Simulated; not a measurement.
**AlO+ (triplet): inputs that go wrong**

2 inputs are run for AlO+ (triplet) as typed; the log has to tell whether the result can be used and what must change.

Method: the settings change from run to run; program: unnamed code, Gaussian basis.

23 further runs of the same task are left out: 8 for a known fault of the program, 4 that didn't finish, 11 set aside as unsound or not needed.

### Step 1. What is computed

The geometry is a PBE0/def2-TZVP stationary point (not a proven minimum) of the parent state, kept for this charge and spin.

2 atoms, charge 1, spin multiplicity 3.

Atoms are counted from 1 here; the program's logs count them from 0.

Bond lengths: Al1–O2 1.784 Å.

As a file:

```xyz
2
charge 1, multiplicity 3
Al    0.0000    0.0000    0.0000
O     0.0000    0.0000    1.7841
```

### Step 2. Attempt 1

The input, in.yaml:

```yaml
crystal:
  periodic: [false, false, false]
  atoms:
    - {symbol: Al, position_ang: [0.000000, 0.000000, 0.000000]}
    - {symbol: O, position_ang: [0.000000, 0.000000, 1.784100]}
basis:
  gaussian: {orbitals: def2-SVPD}
total_charge: 1
magnetization: {spin_polarized: false, initial_magnetization: 2}
correlation: {method: sc_nevpt2, electrons: valence}
```

Command:

```console
$ dft run in.yaml --threads 1 --pin off --events-out ev --progress --plain --max-ram 2393MiB
```

What it wrote:

```text
Error: this correlation method needs an active space: name one as the reference
```

It took 0.04 s on 1 thread of Intel Xeon at 2.50GHz, shared host.

What is wrong: The run was refused. This method needs an active space and has none. Fix: add an active_space block.

### Step 3. Attempt 2

The input, in.yaml:

```yaml
crystal:
  periodic: [false, false, false]
  atoms:
    - {symbol: Al, position_ang: [0.000000, 0.000000, 0.000000]}
    - {symbol: O, position_ang: [0.000000, 0.000000, 1.784100]}
basis:
  gaussian: {orbitals: 6-31G}
total_charge: 1
magnetization: {spin_polarized: false, initial_magnetization: 3}
correlation: {method: bccd, electrons: outside_noble_gas}
```

Launched as before.

What it wrote:

```text
Error: a molecule whose nuclei and cores have a total charge of 21 cannot have a net charge of 1 together with 3 unpaired electrons
```

It took 0.03 s on 1 thread of Intel Xeon at 2.50GHz, shared host.

What is wrong: The run was refused. The number of unpaired electrons doesn't fit the electron count. Cure: make charge and initial_magnetization agree.

### Step 4. Summary

| attempt | level | ended | cause | time |
| --- | --- | --- | --- | --- |
| 1 | 'sc_nevpt2'/def2-SVPD | refused | this method needs an active space and has none | 0.04 s |
| 2 | BCCD on ROHF/6-31G | refused | the number of unpaired electrons doesn't fit the electron count | 0.03 s |

2 refused.
